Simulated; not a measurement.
Si, charge +2, triplet (a state made from the parent by changing its charge; the spin is typed, not shown lowest); PBE/aug-cc-pVDZ.

Input for the program:
Input:
```yaml
crystal:
  periodic: [false, false, false]
  atoms:
    - {symbol: Si, position_ang: [0.00000000, 0.00000000, 0.00000000]}
basis:
  gaussian:
    orbitals: aug-cc-pVDZ
hamiltonian:
  xc: pbe
total_charge: 2
magnetization: {spin_polarized: true, initial_magnetization: 2}
```

Question: Write the output that the program gives for this input, abridged.

Answer: 
```
Functional definition: PBE
232 factors; their error is unknown
mean field evaluation 1: about -7839.0780 eV, gradient 2.2e0 eV
mean field evaluation 2: about -7839.1050 eV, gradient 4.5e-1 eV
mean field evaluation 4: about -7839.0754 eV, gradient 2.2e-2 eV
mean field evaluation 8: about -7839.0754 eV, gradient 2.6e-6 eV
mean field evaluation 16: about -7839.0614 eV, gradient 1.2e0 eV
mean field evaluation 32: about -7839.0756 eV, gradient 1.2e-2 eV
mean field -7839.07539895 eV, -288.0807073952 hartree, gradient 2.6e-6 eV, S^2 2.000016; 3 other end points of the search recorded, 0 dependent functions left out
reference -7839.07543380 eV, -288.0807086761 hartree; 7, 5 occupied and 20, 22 virtual orbitals, 232 factors
Total energy: -7839.07543380 eV, -288.0807086761 hartree
```
